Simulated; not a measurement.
Input file for the program: R-wB97X-V/def2-TZVPP on CH3NO (SMILES NC=O), a point of a torsion scan.

Input:
```yaml
crystal:
  periodic: [false, false, false]
  atoms:
    - {symbol: N, position_ang: [-0.73481426, 0.17977039, 0.15606508]}
    - {symbol: C, position_ang: [0.64484039, 0.11863109, 0.01717382]}
    - {symbol: O, position_ang: [1.23725787, -0.08886325, -1.00336475]}
    - {symbol: H, position_ang: [-1.14495563, -0.66027604, 0.54081587]}
    - {symbol: H, position_ang: [-1.15846632, 0.30071978, -0.76615965]}
    - {symbol: H, position_ang: [1.15283741, 0.21420199, 0.99420689]}
basis:
  gaussian:
    orbitals: def2-TZVPP
hamiltonian:
  xc: {name: wB97X-V}
scf: {lower_state_search: off}
```

It printed:

```
WARN dft: RAYON_NUM_THREADS=1 ignored (pool sized by the plan → 1); use --threads N
Functional definition: wB97X-V
these checks for a lower state are left out or cut short: stability, starts, cluster_reference, orbital_swaps, neighbouring_geometries, increment
integrals: 0.05 GiB planned
663 factors; their error is unknown
integrals: 0.08 GiB planned
159 factors; integrals over basis functions are off by at most 1.0e-5 eV
mean field: 0.51 GiB planned
mean field evaluation 1: about -4618.6124 eV, gradient 5.1e1 eV
mean field evaluation 2: about -4618.3802 eV, gradient 5.5e1 eV
mean field evaluation 4: about -4623.0841 eV, gradient 2.5e0 eV
mean field evaluation 8: about -4623.0994 eV, gradient 3.9e-2 eV
mean field evaluation 16: about -4623.1002 eV, gradient 6.9e-5 eV
mean field -4623.10017107 eV, -169.8957976369 hartree, gradient 8.9e-6 eV, S^2 0.000000; 0 other end points of the search recorded, 0 dependent functions left out
reference -4623.10016971 eV, -169.8957975871 hartree; 12, 12 occupied and 123, 123 virtual orbitals, 663 factors
Total energy: -4623.10016971 eV, -169.8957975871 hartree
Checks for a lower state left out: stability, starts, cluster_reference, orbital_swaps, neighbouring_geometries, increment
```

The calculation finished and met its thresholds.

Cost: very roughly 3 core-seconds.
